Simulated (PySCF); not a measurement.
Gas-phase reaction: Si + CH3CF3 + C3H8 + 4 SiHF3 = 5 CH3SiF3

Energies from PySCF (xtb for GFN2), thermal terms from the rigid-rotor harmonic-oscillator model, ideal gas at 1 bar. † marks an energy on the PBE0/def2-TZVP geometry and frequencies; other levels use their own. MP2 freezes the core. 6-31G* has spherical d functions here. Open shells (unrestricted): Si (multiplicity 3, electronic degeneracy 9); the rest are closed-shell singlets. GFN2 has no spin-polarisation term. Spin-orbit splitting is ignored; it lowers the true energy and changes the entropy of Si. MP2 isn't extrapolated to the basis-set limit; its ΔH°(298 K) is -1051.6 kJ in def2-SVP and -1190.7 kJ in def2-TZVPP. The harmonic model lacks anharmonicity and excited electronic states, which grow with temperature; levels with a mode under 35 cm⁻¹ are left out. Internal rotation in CH3CF3, C3H8, CH3SiF3 is treated as a harmonic vibration of one conformer, which makes the entropy rough.

| level | ΔE electronic, kJ | ΔH°(298 K), kJ | ΔS°(298 K), J/K | ΔG°(1600 K), kJ |
|---|---|---|---|---|
| GFN2-xTB | -728 | -709 | -218 | -388 |
| HF/6-31G* | -1000 | -993 | -259 | -625 |
| HF/def2-TZVP† | -1053 | -1042 | -259 | -669 |
| M06-2X/def2-TZVP† | -1197 | -1185 | -259 | -813 |
| MP2/def2-TZVPP† | -1202 | -1191 | -259 | -819 |
| PBE0/def2-QZVP† | -1169 | -1157 | -259 | -785 |
| PBE0/def2-TZVP | -1159 | -1147 | -259 | -775 |
| ωB97X-V/def2-TZVP† | -1181 | -1170 | -259 | -798 |
ΔH° is lowest at MP2/def2-TZVPP† and highest at GFN2-xTB. No reference value is set beside these.
